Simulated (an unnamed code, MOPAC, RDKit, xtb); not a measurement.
Dimer: C2H4 (SMILES C=C) (first 6 atoms) with CH2O (SMILES C=O); geometry from B3LYP-D3(BJ)/def2-TZVP.
(charge 0, multiplicity 1):
```xyz
10

C     -0.64136    -0.46970     0.31486
C      0.20910     0.54510     0.24642
H     -0.35364    -1.42339     0.74033
H     -1.65579    -0.38898    -0.05692
H     -0.07440     1.49796    -0.18426
H      1.22467     0.46002     0.61345
C     -0.13199     0.18893     3.48338
O      0.76032    -0.52531     3.84807
H      0.02507     1.26036     3.25606
H     -1.16767    -0.17898     3.35554
```

Interaction energies are E(AB) − E(A) − E(B) at the monomers' geometry in the complex; basis-set methods are counterpoise corrected.

The state that AM1 reach isn't checked.

Programs: unnamed code (Gaussian basis) for Hartree–Fock, density functionals and correlated methods; MOPAC for AM1 (differences of heats of formation); RDKit for the force fields; xtb for the GFN methods. Values without a source in brackets are computed.

Question: One of these levels gives -30.4 meV for the interaction energy. Name it.
A) SVWN5/def2-TZVPPD
B) GFN2-xTB
C) MMFF94
D) AM1

Answer: C, MMFF94. The others give 21.2 (AM1), -57.3 (GFN2-xTB), -141.7 (SVWN5/def2-TZVPPD)

The unnamed code is a quantum-chemistry and plane-wave program.
